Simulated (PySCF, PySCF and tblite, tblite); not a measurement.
# C₆H₁₀: telling isomers apart by computed NMR

Can the signals of one isomer of C₆H₁₀ be assigned among several candidates?

Computed with tblite 0.8.0 (tight binding) and PySCF 2.14.0 (DFT, with response routines of our own); each step states its level. Atoms count from 0 throughout.

## 1. The molecule as given

16 atoms, charge 0, multiplicity 1; geometry from: MMFF94s geometry. This is the first candidate.

Bonds of the start (Å): C0–C1 1.21, C0–H6 1.06, C1–C2 1.47, C2–C3 1.55, C2–C4 1.54, C2–C5 1.54, C3–H7 1.08, C3–H8 1.09, C3–H9 1.09, C4–H10 1.09, C4–H11 1.10, C4–H12 1.10, C5–H13 1.09, C5–H14 1.09, C5–H15 1.10.

## 2. GFN2-xTB relaxation, isomer A, conformer 1

Job settings and geometry (Å):

```
{"job": {"xc": "GFN2-xTB", "basis": "xTB", "kind": "relax"}, "charge": 0, "multiplicity": 1}
C      2.582200     0.225800    -0.561000
C      1.399200     0.129200    -0.316200
C     -0.029000    -0.007200     0.009800
C     -0.778900     1.259500    -0.484500
C     -0.220400    -0.157200     1.530700
C     -0.611300    -1.240200    -0.707600
H      3.611800     0.324100    -0.788900
H     -0.657500     1.396400    -1.553300
H     -1.845400     1.185300    -0.257700
H     -0.395500     2.153900     0.015800
H      0.299900    -1.044700     1.898800
H     -1.281900    -0.256100     1.790200
H      0.176800     0.712800     2.071800
H     -1.670200    -1.363900    -0.496100
H     -0.490700    -1.155100    -1.790500
H     -0.096700    -2.153600    -0.372600
```

On the command line:

```bash
> OMP_NUM_THREADS=1 python ens_run.py task.json out
```

One launch serves the whole session.

Standard output:

```text
step      E/eV     max force
  0    -486.48955    1.340
  1    -486.47258    3.279
  2    -486.51354    0.272
  3    -486.51936    0.330
  4    -486.53174    0.238
  5    -486.53357    0.093
  6    -486.53535    0.102
  7    -486.53587    0.077
  8    -486.53611    0.031
  9    -486.53611    0.031
 10    -486.53619    0.029
 11    -486.53629    0.144
 12    -486.53646    0.037
 13    -486.53650    0.031
 14    -486.53662    0.022
 15    -486.53666    0.026
 16    -486.53671    0.022
 17    -486.53676    0.021
 18    -486.53681    0.015
 19    -486.53684    0.013
 20    -486.53685    0.008
 21    -486.53686    0.007
 22    -486.53687    0.007
 23    -486.53688    0.006
 24    -486.53688    0.002
```

Relaxing gained 0.047 eV and moved the atoms by 0.03 Å on average (rms).

## 3. Shieldings, isomer A, conformer 1: PBE0/pcSseg-1 in chloroform

Job settings and geometry (Å):

```
{"job": {"xc": "PBE0", "basis": "pcSseg-1", "solvent": "chloroform", "kind": "nmr", "pop": true}, "charge": 0, "multiplicity": 1}
C      2.536628     0.226257    -0.552835
C      1.372289     0.122478    -0.297972
C     -0.046485    -0.003569     0.009883
C     -0.772676     1.256199    -0.476150
C     -0.214280    -0.155504     1.526202
C     -0.601281    -1.240083    -0.706849
H      3.557756     0.316832    -0.775985
H     -0.643339     1.379775    -1.549371
H     -1.836519     1.182062    -0.259341
H     -0.376344     2.139464     0.020419
H      0.311509    -1.039634     1.880664
H     -1.268581    -0.252467     1.777852
H      0.189115     0.712868     2.042914
H     -1.661973    -1.352645    -0.491351
H     -0.472158    -1.146282    -1.783062
H     -0.081260    -2.136808    -0.376427
```

Standard output:

```text
coarse grid: 12720 points
cycle   1  E = -234.1811536963  dE =  5.564e-01  |g| = 4.463e-01  |ddm| = 3.463e+00
cycle   2  E = -234.1879871647  dE = -6.833e-03  |g| = 4.232e-01  |ddm| = 8.006e-01
cycle   3  E = -234.2338706938  dE = -4.588e-02  |g| = 3.113e-02  |ddm| = 3.725e-01
cycle   4  E = -234.2339483059  dE = -7.761e-05  |g| = 2.532e-02  |ddm| = 4.557e-02
cycle   5  E = -234.2340906024  dE = -1.423e-04  |g| = 8.909e-03  |ddm| = 2.358e-02
cycle   6  E = -234.2341094395  dE = -1.884e-05  |g| = 1.425e-03  |ddm| = 7.100e-03
cycle   7  E = -234.2341099353  dE = -4.958e-07  |g| = 2.097e-04  |ddm| = 1.490e-03
final grid: 120968 points
cycle   8  E = -234.2734964314  dE = -4.376e-05  |g| = 7.863e-03  |ddm| = 5.582e-02
cycle   9  E = -234.2734915151  dE =  4.916e-06  |g| = 9.015e-03  |ddm| = 1.568e-02
cycle  10  E = -234.2735120072  dE = -2.049e-05  |g| = 1.821e-03  |ddm| = 8.660e-03
cycle  11  E = -234.2735127890  dE = -7.818e-07  |g| = 3.391e-04  |ddm| = 1.426e-03
cycle  12  E = -234.2735128143  dE = -2.529e-08  |g| = 1.020e-04  |ddm| = 4.056e-04
cycle  13  E = -234.2735128169  dE = -2.584e-09  |g| = 1.498e-05  |ddm| = 1.106e-04
cycle  14  E = -234.2735128170  dE = -4.576e-11  |g| = 3.982e-06  |ddm| = 1.519e-05
converged SCF energy = -234.2735128170

GIAO shielding tensors (ppm)
atom      isotropic    diamagn.    paramagn.     s11        s22        s33       span
  0 C      113.214     257.668    -144.454     47.812     47.849    243.982    196.170
  1 C       87.217     266.518    -179.301    -19.913    -19.848    301.413    321.326
  2 C      159.449     235.855     -76.406    154.986    155.008    168.352     13.366
  3 C      154.539     246.321     -91.782    137.993    140.192    185.432     47.439
  4 C      154.586     246.321     -91.736    138.152    140.157    185.448     47.296
  5 C      154.543     246.324     -91.781    137.955    140.243    185.432     47.477
  6 H       29.914      34.537      -4.622     24.710     24.711     40.321     15.611
  7 H       30.249      29.681       0.568     26.760     28.013     35.974      9.213
  8 H       30.601      30.265       0.336     26.963     28.134     36.706      9.743
  9 H       30.250      29.683       0.567     26.761     28.012     35.977      9.216
 10 H       30.252      29.680       0.571     26.759     28.013     35.982      9.223
 11 H       30.601      30.266       0.334     26.964     28.136     36.703      9.739
 12 H       30.252      29.680       0.573     26.759     28.014     35.985      9.226
 13 H       30.603      30.269       0.334     26.964     28.137     36.708      9.744
 14 H       30.251      29.684       0.567     26.762     28.013     35.977      9.215
 15 H       30.251      29.686       0.565     26.762     28.013     35.977      9.215
```

It took 15 s on 1 thread of Arm Neoverse V2, shared host.

In short: HOMO -7.80 eV, LUMO 1.45 eV; dipole 0.96 D.

## 4. Single-point energy, isomer A, conformer 1: r2SCAN/def2-TZVP in chloroform

Changed since step 3:

```diff
@@ -1,2 +1,2 @@
-{"job": {"xc": "PBE0", "basis": "pcSseg-1", "solvent": "chloroform", "kind": "nmr", "pop": true}, "charge": 0, "multiplicity": 1}
+{"job": {"xc": "r2SCAN", "basis": "def2-TZVP", "solvent": "chloroform", "kind": "sp"}, "charge": 0, "multiplicity": 1}
 C      2.536628     0.226257    -0.552835
```

Standard output:

```text
coarse grid: 55800 points
cycle   1  E = -234.4377553930  dE =  3.511e-01  |g| = 5.852e-01  |ddm| = 5.178e+00
cycle   2  E = -234.4044138313  dE =  3.334e-02  |g| = 6.817e-01  |ddm| = 1.331e+00
cycle   3  E = -234.5267266294  dE = -1.223e-01  |g| = 9.044e-02  |ddm| = 6.962e-01
cycle   4  E = -234.5275003570  dE = -7.737e-04  |g| = 7.346e-02  |ddm| = 1.005e-01
cycle   5  E = -234.5288288427  dE = -1.328e-03  |g| = 1.268e-02  |ddm| = 4.449e-02
cycle   6  E = -234.5288664528  dE = -3.761e-05  |g| = 3.264e-03  |ddm| = 1.676e-02
cycle   7  E = -234.5288690475  dE = -2.595e-06  |g| = 4.765e-04  |ddm| = 3.814e-03
final grid: 120968 points
cycle   8  E = -234.5309173287  dE = -1.055e-06  |g| = 9.139e-04  |ddm| = 1.721e-02
cycle   9  E = -234.5309169440  dE =  3.848e-07  |g| = 1.536e-03  |ddm| = 2.034e-03
cycle  10  E = -234.5309174821  dE = -5.381e-07  |g| = 3.994e-04  |ddm| = 1.278e-03
cycle  11  E = -234.5309175220  dE = -3.989e-08  |g| = 3.251e-05  |ddm| = 2.582e-04
cycle  12  E = -234.5309175222  dE = -1.998e-10  |g| = 1.616e-05  |ddm| = 5.240e-05
converged SCF energy = -234.5309175222
```

Wall time 28 s (1 thread of Arm Neoverse V2, shared host).

This run: HOMO -6.77 eV, LUMO 0.61 eV; dipole 1.05 D.

## 5. Averages, isomer A: properties at PBE0/pcSseg-1 in chloroform

Job settings and geometry (Å):

```
{"job": {"study": "conf", "smiles": "C#CC(C)(C)C", "search": {"seed": 8429, "n_embed": 60, "ff_keep": 14, "window": 2.5, "nmax": 6, "temps": [250, 298.15, 350], "t_ref": 298.15, "order": 0.002}, "level": {"nmr": {"xc": "PBE0", "basis": "pcSseg-1", "solvent": "chloroform"}, "sp": {"xc": "r2SCAN", "basis": "def2-TZVP", "solvent": "chloroform"}}, "kind": "conf"}, "charge": 0, "multiplicity": 1}
C      2.536628     0.226257    -0.552835
C      1.372289     0.122478    -0.297972
C     -0.046485    -0.003569     0.009883
C     -0.772676     1.256199    -0.476150
C     -0.214280    -0.155504     1.526202
C     -0.601281    -1.240083    -0.706849
H      3.557756     0.316832    -0.775985
H     -0.643339     1.379775    -1.549371
H     -1.836519     1.182062    -0.259341
H     -0.376344     2.139464     0.020419
H      0.311509    -1.039634     1.880664
H     -1.268581    -0.252467     1.777852
H      0.189115     0.712868     2.042914
H     -1.661973    -1.352645    -0.491351
H     -0.472158    -1.146282    -1.783062
H     -0.081260    -2.136808    -0.376427
```

Standard output:

```text
conformer  sym    E(xTB)   E(DFT)   G(298.15 K)  weight  dipole/D
    1     C3v     0.000    0.000    0.000   1.0000    1.052

mean shielding (ppm) by class
class atoms           250 K   298.15 K      350 K
  0 C  0            113.214    113.214    113.214
  1 C  1             87.217     87.217     87.217
  2 C  2            159.449    159.449    159.449
  3 C  3,4,5        154.556    154.556    154.556
  4 H  6             29.914     29.914     29.914
  5 H  7,8,9         30.368     30.368     30.368
```

The search (ETKDG and KDG, MMFF94s, GFN2-xTB) embedded 60 structures, kept 1 distinct ones after the force field and 1 after xTB; 1 was carried on (window 2.5 kcal/mol at the search's own energies). Energies: r2SCAN/def2-TZVP in chloroform with D3(BJ).

Conformer by conformer (298 K):

```
no.  group  mirror pair  ΔE xTB  ΔE DFT    ΔG  weight (%)  μ (D)     A, B, C (GHz)
  1    C3v           no    0.00    0.00  0.00       100.0   1.05  4.57, 2.73, 2.73
```

Energies in kcal/mol. ΔG holds xTB vibrations and rotation, symmetry numbers and mirror pairs.

Shifts against references run at the same level (¹H TMS 31.70, ¹³C TMS 187.6 ppm of shielding), by class of atoms, at 298 K:

```csv
atoms,environment,average
C1,alkyne carbon,100.4
C0,terminal alkyne carbon,74.4
"C3, C4, C5",methyl carbon,33.0
C2,propargylic quaternary sp3 carbon,28.1
H6,hydrogen on a terminal alkyne carbon,1.78
"H7, H8, H9 and 6 more",hydrogen on a methyl carbon,1.33
```

## 6. GFN2-xTB relaxation, isomer B, conformer 1

Job settings and geometry (Å):

```
{"job": {"xc": "GFN2-xTB", "basis": "xTB", "kind": "relax"}, "charge": 0, "multiplicity": 1}
C      2.989500    -0.002700     0.765700
C      1.639000    -0.025600     0.163800
C      0.554900    -0.058400    -0.309400
C     -0.801900    -0.078400    -0.921600
C     -1.636700    -1.203700    -0.281700
C     -1.496600     1.264100    -0.742100
H      3.081900    -0.764900     1.535400
H      3.753700    -0.175100     0.011300
H      3.185400     0.969400     1.227800
H     -0.707100    -0.288800    -1.982300
H     -1.768800    -1.053500     0.787200
H     -2.632900    -1.251200    -0.745700
H     -1.159900    -2.175200    -0.421000
H     -2.478800     1.257200    -1.207600
H     -1.619100     1.528200     0.321400
H     -0.910000     2.067300    -1.193500
```

Standard output:

```text
step      E/eV     max force
  0    -486.66633    2.717
  1    -486.52576    6.264
  2    -486.71553    0.390
  3    -486.71899    0.163
  4    -486.72382    0.401
  5    -486.72872    0.404
  6    -486.73109    0.181
  7    -486.73254    0.114
  8    -486.73358    0.149
  9    -486.73425    0.112
 10    -486.73459    0.038
 11    -486.73459    0.038
 12    -486.73468    0.074
 13    -486.73487    0.051
 14    -486.73496    0.036
 15    -486.73515    0.045
 16    -486.73528    0.047
 17    -486.73543    0.028
 18    -486.73554    0.027
 19    -486.73565    0.034
 20    -486.73574    0.026
 21    -486.73581    0.022
 22    -486.73586    0.022
 23    -486.73591    0.023
 24    -486.73595    0.016
 25    -486.73599    0.020
 26    -486.73603    0.020
 27    -486.73607    0.016
 28    -486.73609    0.011
 29    -486.73611    0.011
 30    -486.73613    0.012
 31    -486.73615    0.013
 32    -486.73617    0.013
 33    -486.73620    0.015
 34    -486.73623    0.015
 35    -486.73625    0.010
 36    -486.73627    0.007
 37    -486.73627    0.005
 38    -486.73628    0.005
 39    -486.73628    0.006
 40    -486.73629    0.006
 41    -486.73629    0.005
 42    -486.73629    0.004
```

The energy fell by 0.070 eV, and the atoms moved 0.04 Å (root mean square).

## 7. Shieldings, isomer B, conformer 1: PBE0/pcSseg-1 in chloroform

Job settings and geometry (Å):

```
{"job": {"xc": "PBE0", "basis": "pcSseg-1", "solvent": "chloroform", "kind": "nmr", "pop": false}, "charge": 0, "multiplicity": 1}
C      2.948229     0.001575     0.758984
C      1.627289    -0.029666     0.166756
C      0.538629    -0.057732    -0.333120
C     -0.794539    -0.086450    -0.915818
C     -1.620577    -1.206023    -0.277168
C     -1.476036     1.271847    -0.731287
H      3.032253    -0.768651     1.525652
H      3.705640    -0.176726    -0.004359
H      3.129994     0.974584     1.215367
H     -0.692842    -0.289160    -1.990166
H     -1.736709    -1.026693     0.789815
H     -2.608129    -1.252443    -0.731918
H     -1.128568    -2.166892    -0.412094
H     -2.460796     1.265701    -1.194357
H     -1.590077     1.494683     0.327647
H     -0.881360     2.060990    -1.186296
```

Standard output:

```text
coarse grid: 12720 points
cycle   1  E = -234.1962990521  dE =  5.668e-01  |g| = 4.174e-01  |ddm| = 3.880e+00
cycle   2  E = -234.2044183768  dE = -8.119e-03  |g| = 3.857e-01  |ddm| = 9.150e-01
cycle   3  E = -234.2434806167  dE = -3.906e-02  |g| = 4.657e-02  |ddm| = 4.120e-01
cycle   4  E = -234.2436426171  dE = -1.620e-04  |g| = 3.880e-02  |ddm| = 6.141e-02
cycle   5  E = -234.2439988590  dE = -3.562e-04  |g| = 7.319e-03  |ddm| = 3.178e-02
cycle   6  E = -234.2440106790  dE = -1.182e-05  |g| = 1.855e-03  |ddm| = 7.485e-03
cycle   7  E = -234.2440115467  dE = -8.676e-07  |g| = 1.666e-04  |ddm| = 2.352e-03
final grid: 120968 points
cycle   8  E = -234.2816786619  dE = -3.356e-05  |g| = 7.619e-03  |ddm| = 4.086e-02
cycle   9  E = -234.2816770708  dE =  1.591e-06  |g| = 8.126e-03  |ddm| = 1.382e-02
cycle  10  E = -234.2816937322  dE = -1.666e-05  |g| = 8.599e-04  |ddm| = 6.881e-03
cycle  11  E = -234.2816938952  dE = -1.630e-07  |g| = 3.183e-04  |ddm| = 9.551e-04
cycle  12  E = -234.2816939174  dE = -2.215e-08  |g| = 9.995e-05  |ddm| = 3.174e-04
cycle  13  E = -234.2816939199  dE = -2.477e-09  |g| = 1.040e-05  |ddm| = 1.071e-04
cycle  14  E = -234.2816939199  dE = -2.558e-11  |g| = 1.649e-06  |ddm| = 1.654e-05
converged SCF energy = -234.2816939199

GIAO shielding tensors (ppm)
atom      isotropic    diamagn.    paramagn.     s11        s22        s33       span
  0 C      183.096     254.132     -71.036    175.749    175.988    197.552     21.803
  1 C      103.969     268.224    -164.255     23.212     27.004    261.690    238.478
  2 C       95.128     265.462    -170.334     -1.555      6.565    280.375    281.929
  3 C      163.915     246.917     -83.002    157.370    163.226    171.148     13.778
  4 C      161.612     247.948     -86.337    145.787    152.412    186.636     40.849
  5 C      161.616     247.863     -86.247    145.786    152.445    186.617     40.831
  6 H       29.661      29.617       0.044     24.330     28.035     36.620     12.290
  7 H       29.664      27.901       1.764     24.375     27.788     36.831     12.456
  8 H       29.661      29.498       0.163     24.329     28.036     36.619     12.290
  9 H       29.124      30.816      -1.692     25.366     27.145     34.862      9.497
 10 H       30.656      30.993      -0.337     27.770     28.977     35.219      7.449
 11 H       30.605      29.852       0.753     26.301     28.092     37.422     11.121
 12 H       30.276      30.418      -0.142     26.075     28.286     36.468     10.393
 13 H       30.604      29.775       0.829     26.301     28.090     37.421     11.120
 14 H       30.657      30.922      -0.266     27.770     28.979     35.220      7.450
 15 H       30.277      30.312      -0.035     26.074     28.290     36.467     10.393
```

Run time: 13 s. Hardware: 1 thread of Arm Neoverse V2, shared host.

Key values: HOMO -7.25 eV, LUMO 1.37 eV; dipole 0.12 D.

## 8. Single-point energy, isomer B, conformer 1: r2SCAN/def2-TZVP in chloroform

Changed since step 7:

```diff
@@ -1,2 +1,2 @@
-{"job": {"xc": "PBE0", "basis": "pcSseg-1", "solvent": "chloroform", "kind": "nmr", "pop": false}, "charge": 0, "multiplicity": 1}
+{"job": {"xc": "r2SCAN", "basis": "def2-TZVP", "solvent": "chloroform", "kind": "sp"}, "charge": 0, "multiplicity": 1}
 C      2.948229     0.001575     0.758984
```

Standard output:

```text
coarse grid: 55800 points
cycle   1  E = -234.4497818330  dE =  3.640e-01  |g| = 5.637e-01  |ddm| = 3.601e+00
cycle   2  E = -234.4228944756  dE =  2.689e-02  |g| = 6.445e-01  |ddm| = 1.501e+00
cycle   3  E = -234.5342048038  dE = -1.113e-01  |g| = 8.540e-02  |ddm| = 8.384e-01
cycle   4  E = -234.5347162855  dE = -5.115e-04  |g| = 7.391e-02  |ddm| = 1.086e-01
cycle   5  E = -234.5360674195  dE = -1.351e-03  |g| = 1.177e-02  |ddm| = 5.173e-02
cycle   6  E = -234.5360976502  dE = -3.023e-05  |g| = 3.625e-03  |ddm| = 1.797e-02
cycle   7  E = -234.5361009479  dE = -3.298e-06  |g| = 5.349e-04  |ddm| = 6.238e-03
final grid: 120968 points
cycle   8  E = -234.5380991547  dE = -1.071e-06  |g| = 9.840e-04  |ddm| = 2.112e-02
cycle   9  E = -234.5380988946  dE =  2.602e-07  |g| = 1.405e-03  |ddm| = 2.249e-03
cycle  10  E = -234.5380993707  dE = -4.761e-07  |g| = 2.398e-04  |ddm| = 1.285e-03
cycle  11  E = -234.5380993841  dE = -1.336e-08  |g| = 6.630e-05  |ddm| = 1.892e-04
cycle  12  E = -234.5380993851  dE = -1.084e-09  |g| = 1.114e-05  |ddm| = 7.637e-05
cycle  13  E = -234.5380993852  dE = -3.189e-11  |g| = 2.441e-06  |ddm| = 1.885e-05
converged SCF energy = -234.5380993852
```

Wall time 24 s (1 thread of Arm Neoverse V2, shared host).

In short: HOMO -6.20 eV, LUMO 0.81 eV; dipole 0.10 D.

## 9. The ensemble, isomer B: properties at PBE0/pcSseg-1 in chloroform

Job settings and geometry (Å):

```
{"job": {"study": "conf", "smiles": "CC#CC(C)C", "search": {"seed": 8429, "n_embed": 60, "ff_keep": 14, "window": 2.5, "nmax": 6, "temps": [250, 298.15, 350], "t_ref": 298.15, "order": 0.002}, "level": {"nmr": {"xc": "PBE0", "basis": "pcSseg-1", "solvent": "chloroform"}, "sp": {"xc": "r2SCAN", "basis": "def2-TZVP", "solvent": "chloroform"}}, "kind": "conf"}, "charge": 0, "multiplicity": 1}
C      2.948229     0.001575     0.758984
C      1.627289    -0.029666     0.166756
C      0.538629    -0.057732    -0.333120
C     -0.794539    -0.086450    -0.915818
C     -1.620577    -1.206023    -0.277168
C     -1.476036     1.271847    -0.731287
H      3.032253    -0.768651     1.525652
H      3.705640    -0.176726    -0.004359
H      3.129994     0.974584     1.215367
H     -0.692842    -0.289160    -1.990166
H     -1.736709    -1.026693     0.789815
H     -2.608129    -1.252443    -0.731918
H     -1.128568    -2.166892    -0.412094
H     -2.460796     1.265701    -1.194357
H     -1.590077     1.494683     0.327647
H     -0.881360     2.060990    -1.186296
```

Standard output:

```text
conformer  sym    E(xTB)   E(DFT)   G(298.15 K)  weight  dipole/D
    1     Cs      0.000    0.000    0.000   1.0000    0.100

mean shielding (ppm) by class
class atoms           250 K   298.15 K      350 K
  0 C  0            183.096    183.096    183.096
  1 C  1            103.969    103.969    103.969
  2 C  2             95.128     95.128     95.128
  3 C  3            163.915    163.915    163.915
  4 C  4,5          161.614    161.614    161.614
  5 H  6,7,8         29.662     29.662     29.662
  6 H  9             29.124     29.124     29.124
  7 H  10,11,12      30.512     30.512     30.512
```

The search (ETKDG and KDG, MMFF94s, GFN2-xTB) embedded 60 structures, kept 1 distinct ones after the force field and 1 after xTB; 1 was carried on (window 2.5 kcal/mol at the search's own energies). Energies: r2SCAN/def2-TZVP in chloroform with D3(BJ).

The conformers at 298 K:

```csv
no.,group,mirror pair,ΔE xTB,ΔE DFT,ΔG,weight (%),μ (D),"A, B, C (GHz)"
1,Cs,no,0.00,0.00,0.00,100.0,0.10,"7.54, 1.75, 1.51"
```

Energies in kcal/mol. ΔG holds xTB vibrations and rotation, symmetry numbers and mirror pairs.

Shifts against references run at the same level (¹H TMS 31.70, ¹³C TMS 187.6 ppm of shielding), by class of atoms, at 298 K:

| atoms | environment | average |
| --- | --- | --- |
| C2 | alkyne carbon | 92.5 |
| C1 | alkyne carbon | 83.6 |
| C4, C5 | methyl carbon | 26.0 |
| C3 | propargylic sp3 CH | 23.7 |
| C0 | propargylic methyl carbon | 4.5 |
| H9 | hydrogen on a propargylic sp3 CH | 2.57 |
| H6, H7, H8 | hydrogen on a propargylic methyl carbon | 2.04 |
| H10, H11, H12 and 3 more | hydrogen on a methyl carbon | 1.19 |

Effective distances for nuclear Overhauser effects, ⟨r⁻⁶⟩^(−1/6) over all pairs of two classes (Å): H9···H10 2.60.

[end of part 1 of 4]
